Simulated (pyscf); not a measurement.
Elementary routes open to H₃C–SiH₂–SiH₃ + H• in the gas phase (doublet surface):
A. H₃C–SiH₂–SiH₂• + H₂ (H–Si broken; H–H formed)
B. H₃C–SiH•–SiH₃ + H₂ (H–Si broken; H–H formed)

Single points on ωB97X-D3(BJ)/def2-SVP structures (PySCF, gas phase).

**Question.** Rank the routes by free-energy barrier at 600 K, lowest first, for ωB97M-D3(BJ)/def2-TZVP energies (ideal gas, 1 atm, RRHO with modes under 100 cm⁻¹ raised to 100, one conformer, R ln 2 for chiral ones without a mode under 150 cm⁻¹).

**Answer.** B (15.0 kcal/mol), A (15.6 kcal/mol)

Route B has the lower barrier, by 0.6 kcal/mol. That is too little to say which route is faster: A has three equivalent hydrogens to lose and B two, which these one-conformer barriers don't count. The most stable products are those of A (ΔG = -16.7 kcal/mol), whose barrier is 0.6 kcal/mol higher. At 1200 K B still has the lower barrier. Only these routes are compared; each barrier is that of the saddle found, and lower ones may exist.
